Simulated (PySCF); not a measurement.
# BHSCl (SMILES S[B]Cl) at NEVPT2(3,3)/STO-6G

What is the energy change on altering one bond length of BHSCl at NEVPT2(3,3)/STO-6G? 

Program for the calculation: PySCF 2.14.0.

9 further runs of the same task are left out: 9 set aside as unsound or not needed.

### 1 The system as given

The species is BHSCl (4 atoms), meant as a doublet with charge 0. As SMILES, `S[B]Cl`. The coordinates come from a PBE0-D4/def2-TZVP relaxation.

Bond lengths: S1–B2 1.766 Å, B2–Cl3 1.722 Å, S1–H4 1.344 Å. Angles: S1–B2–Cl3 124.8°, B2–S1–H4 96.3°.

### 2 A single-point energy at NEVPT2(3,3)/STO-6G

Contents of input.py:

```python
import numpy
from pyscf import gto, scf, mp, mcscf, mrpt

mol = gto.M(
    atom='''
S      1.070341    -1.491183     1.004200
B     -0.566162     0.898943    -0.653467
Cl    -3.806097     1.164071    -0.807480
H      3.406987    -0.685782     0.418385
''',
    max_memory=1860,
    unit='bohr',
    basis='sto-6g',
    spin=1,
    verbose=4,
)

hf = scf.ROHF(mol)
hf.conv_tol = 1e-10
hf.kernel()
if not hf.converged:
    hf = hf.newton().run(hf.mo_coeff, hf.mo_occ)

pt = mp.MP2(scf.addons.convert_to_uhf(hf)).run()
noons, natorbs = mcscf.addons.make_natural_orbitals(pt)
print('natural occupations', numpy.round(noons[:40], 4))
cas = mcscf.CASSCF(hf, 3, 3)
cas.fix_spin_(ss=0.75)
cas.natorb = True
cas.kernel(natorbs)
e_pt2 = mrpt.NEVPT(cas).kernel()
e_tot = cas.e_tot + e_pt2
print(f'total energy: {e_tot:.8f} hartree')
```

Command:

```console
$ OMP_NUM_THREADS=1 python input.py
```

Log:

```text
PySCF version 2.14.0

[INPUT] num. atoms = 4
[INPUT] num. electrons = 39
[INPUT] charge = 0
[INPUT] spin (= nelec alpha-beta = 2S) = 1
[INPUT] symmetry False subgroup None
[INPUT] Mole.unit = bohr
[INPUT] Symbol           X                Y                Z      unit          X                Y                Z       unit  Magmom
[INPUT]  1 S      0.566400065113  -0.789100060911   0.531399755206 AA    1.070341000000  -1.491183000000   1.004200000000 Bohr   0.0
[INPUT]  2 B     -0.299600028089   0.475700149516  -0.345799844488 AA   -0.566162000000   0.898943000000  -0.653467000000 Bohr   0.0
[INPUT]  3 Cl    -2.014099794951   0.615999845093  -0.427300014274 AA   -3.806097000000   1.164071000000  -0.807480000000 Bohr   0.0
[INPUT]  4 H      1.802899878301  -0.362900206059   0.221399807391 AA    3.406987000000  -0.685782000000   0.418385000000 Bohr   0.0

[... 46 lines left out ...]
converged SCF energy = -879.353899298838
[... 33 lines left out ...]
sorting_mo_energy = False
[... 66 lines left out ...]
1-step CASSCF converged in  26 macro (442 JK  92 micro) steps
[... 2 lines left out ...]
Natural orbital (expansion on meta-Lowdin AOs) in CAS space
[... 12 lines left out ...]
CASSCF energy = -879.364361711605
[... 2 lines left out ...]
******** <class 'pyscf.mrpt.nevpt2.NEVPT'> ********
NEVPT2 (2e+1e, 3o), ncore = 18, nvir = 3
root = 0
Natural occ [1.98509867 1.0002407  0.01466063]
Natural orbital (expansion on meta-Lowdin AOs) in CAS space
               #1        #2        #3
0 S 1s          -0.00003   0.00001  -0.00023
0 S 2s           0.00572  -0.00093   0.00917
0 S 3s          -0.03428  -0.01769  -0.26079
[... 20 lines of this table left out ...]
3 H 1s           0.09046   0.08668  -0.01731
<CAS-nat-orb|mo-hf>  19     14      -0.50342128
<CAS-nat-orb|mo-hf>  19     17       0.44517589
<CAS-nat-orb|mo-hf>  19     18      -0.55480314
<CAS-nat-orb|mo-hf>  20     20      -0.99994389
<CAS-nat-orb|mo-hf>  21     23       0.68748817
<CAS-nat-orb|mo-hf>  21     24       0.71285018
Sr    (-1)',   E = -0.00058212173953
Si    (+1)',   E = -0.00102123583637
Sijrs (0)  ,   E = -0.02958944588464
Sijr  (+1) ,   E = -0.00530781401847
Srsi  (-1) ,   E = -0.00182162769023
Srs   (-2) ,   E = -0.00086917444450
Sij   (+2) ,   E = -0.00103938410615
Sir   (0)' ,   E = -0.01512604019924
Nevpt2 Energy = -0.055356843919139
total energy: -879.41971856 hartree
```

It took 2.7 s on 1 thread of Arm Neoverse V1, shared host; peak memory 0.12 GiB.

### 3 The distorted shape, same level

Contents of job.py:

```python
import numpy
from pyscf import gto, scf, mp, mcscf, mrpt

molecule = gto.M(
    atom='''
S      1.888621    -2.686287     1.833063
B     -0.566162     0.898943    -0.653467
Cl    -3.806097     1.164071    -0.807480
H      4.225267    -1.880886     1.247248
''',
    spin=1,
    unit='bohr',
    basis='sto-6g',
    max_memory=1860,
    verbose=3,
    charge=0,
)

myscf = molecule.ROHF()
myscf.conv_tol = 1e-10
myscf.kernel()
if not myscf.converged:
    myscf = myscf.newton().run(myscf.mo_coeff, myscf.mo_occ)

pt = mp.MP2(scf.addons.convert_to_uhf(myscf)).run()
noons, natorbs = mcscf.addons.make_natural_orbitals(pt)
print('natural occupations', numpy.round(noons[:40], 4))
cas = mcscf.CASSCF(myscf, 3, 3)
cas.fix_spin_(ss=0.75)
cas.natorb = True
cas.kernel(natorbs)
e_pt2 = mrpt.NEVPT(cas).kernel()
e_tot = cas.e_tot + e_pt2
print('E = %.10f Eh' % e_tot)
```

Command:

```console
$ OMP_NUM_THREADS=1 python job.py
```

Log:

```text
converged SCF energy = -879.209868173861
E(UMP2) = -879.266579351189  E_corr = -0.0567111773276713
E(SCS-UMP2) = -879.271764424552  E_corr = -0.0618962506910078
natural occupations [2.     2.     2.     2.     2.     2.     2.     2.     2.     2.
 2.     1.9997 1.999  1.9983 1.9938 1.9932 1.9887 1.9867 1.9735 1.0007
 0.0192 0.0183 0.0148 0.014 ]
CASSCF energy = -879.245491389725
CASCI E = -879.245491389725  E(CI) = -2.07403799326380  S^2 = 0.7500000
Sr    (-1)',   E = -0.00068730852211
Si    (+1)',   E = -0.00115257183998
Sijrs (0)  ,   E = -0.02573742436936
Sijr  (+1) ,   E = -0.00584224733995
Srsi  (-1) ,   E = -0.00212699601443
Srs   (-2) ,   E = -0.00289849517069
Sij   (+2) ,   E = -0.00098251124279
Sir   (0)' ,   E = -0.00469612868531
Nevpt2 Energy = -0.044123683184622
E = -879.2896150729 Eh
```

Run time: 1.7 s. Hardware: 1 thread of Arm Neoverse V1, shared host; peak memory 0.12 GiB.

### 4 Outcome

Level: NEVPT2(3,3)/STO-6G.

| quantity | value |
| --- | --- |
| first shape: total energy | -879.41972 Eh |
| first shape: dipole moment (Hartree–Fock density) | 2.49 D |
| distorted shape: total energy | -879.28962 Eh |
| distorted shape: dipole moment (Hartree–Fock density) | 1.04 D |
| energy change with the S1–B2 bond stretched from 1.766 to 2.649 Å | 3.540 eV |

With the S1–B2 bond stretched from 1.766 to 2.649 Å the energy rises by 3.54 eV (342 kJ/mol). The first shape isn't relaxed at this level, so the change isn't measured from a minimum. The minimal basis adds a large error of its own.
